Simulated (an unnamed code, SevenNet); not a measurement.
## How the formation enthalpy of chalcopyrite ZnSnP₂ moves with the method

No measured value is used here.

| level (code) | value (eV/atom) |
|---|---|
| SevenNet-0 (SevenNet) | ? |
| LDA (unnamed code) | -0.183 |
| PBE (unnamed code) | -0.225 |
| PBE-D4 (unnamed code) | -0.189 |
| PBE0 (unnamed code) | -0.309 |

Problem. Some entries are withheld; supply them.

Solution. 
- SevenNet-0 (SevenNet), value (eV/atom): -0.213

Density-functional levels without +SOC have no spin–orbit coupling, which shifts binding energies of heavy elements. SevenNet-0, LDA, PBE, PBE-D4: the relaxation could not lower the start's symmetry, so the cell can be a saddle point above a distorted one. SevenNet-0, LDA, PBE, PBE-D4, PBE0: an element's reference phase differs from the standard state of thermochemical tables. PBE0: hybrids on metals are sensitive to the k mesh and can open a false gap. Values are at the level's own equilibrium cell; PBE0 at the r²SCAN cell. The unnamed code's density-functional and Hartree–Fock values are scalar-relativistic unless marked +SOC, with PAW data made under PBE.

Machine-learned potentials (SevenNet-0) are trained on DFT data, which may include these solids.

The unnamed code is a quantum-chemistry and plane-wave program.
